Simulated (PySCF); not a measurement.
Predicted microwave data (PBE0-D3(BJ)/def2-SVP geometry optimisation, gas phase (PySCF 2.14.0)) for one isomer of C4H6O2:

```
Rotational constants : A = 10398, B = 2339, C = 1933 MHz
Dipole components    : |μa| = 0.16 D, |μb| = 1.47 D, |μc| = 0.01 D
Inertial defect      : -3.21 u·Å²
κ                    : -0.90
```

Problem. Which structure is it? (One computed conformer of each.)
A. `[CH2:1]=[CH:2][CH2:3][C:4](=[O:5])[OH:6]` with C1–C2–C3–C4 -136°, C2–C3–C4–O5 -17°, C3–C4–O6–H 178°
B. `C[C@H]1CC(=O)O1` (beta-butyrolactone)
C. `[CH2:1]=[CH:2][O:3][C:4]([CH3:5])=[O:6]` with C1–C2–O3–C4 -179°, C2–O3–C4–C5 180°
D. `[CH2:1]=[CH:2][C:3](=[O:4])[O:5][CH3:6]` with C1–C2–C3–O4 -1°, C2–C3–O5–C6 180°

Solution. D. It is C=CC(=O)OC, a near-prolate asymmetric top. The candidates at the same level (rigid rotor, commonest isotopes):

| SMILES | A (MHz) | B (MHz) | C (MHz) | μa (D) | μb (D) | μc (D) | Δ (u·Å²) | point group | rotor |
| --- | --- | --- | --- | --- | --- | --- | --- | --- | --- |
| C=CCC(=O)O | 9097 | 2059 | 1767 | 0.31 | 1.54 | 0.23 | -15.05 | C1 | near-prolate asymmetric top |
| C=COC(C)=O | 9461 | 2250 | 1839 | 0.02 | 1.70 | 0.00 | -3.16 | – | asymmetric top |
| C=CC(=O)OC | 10398 | 2339 | 1933 | 0.16 | 1.47 | 0.01 | -3.21 | near Cs | near-prolate asymmetric top |
| C[C@H]1CC(=O)O1 | 9439 | 2714 | 2389 | 3.69 | 2.14 | 0.50 | -28.25 | C1 | near-prolate asymmetric top |

`C=CCC(=O)O` has A 13 % too low; `C=COC(C)=O` has A 9 % too low; `C[C@H]1CC(=O)O1` has C 24 % too high. No structure here is proved a minimum.

Timing: 4 timed runs behind this (PBE0-D3(BJ)/def2-SVP geometry optimisation; inputs of 12 atoms) took 34 to 57 s of wall time each, on one thread of Arm Neoverse V1 (where recorded). Some hosts were shared with other jobs, which can slow a run.
